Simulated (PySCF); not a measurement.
Gas-phase reaction: CH2CHF + 4 F → CH2F2 + CHF3

Method: PySCF energies (xtb for GFN2) plus ideal-gas RRHO corrections (1 bar). † marks an energy on the PBE0/def2-TZVP geometry and frequencies; other levels use their own. Open shells (unrestricted): F (multiplicity 2); the rest are closed-shell singlets. GFN2 has no spin-polarisation term. Spin-orbit splitting is ignored; it lowers the true energy and changes the entropy of F.

| level | ΔH°(298 K), kJ |
|---|---|
| BLYP/def2-TZVP† | -1328 |
| GFN2-xTB | ___ |
| M06-2X/def2-TZVP† | -1339 |
| PBE0/def2-QZVP† | -1315 |
| r2SCAN/def2-TZVP† | ___ |
| ωB97X-V/def2-TZVP† | ___ |

Complete the blanks.


- GFN2-xTB, ΔH°(298 K), kJ: -1257
- r2SCAN/def2-TZVP†, ΔH°(298 K), kJ: -1334
- ωB97X-V/def2-TZVP†, ΔH°(298 K), kJ: -1337
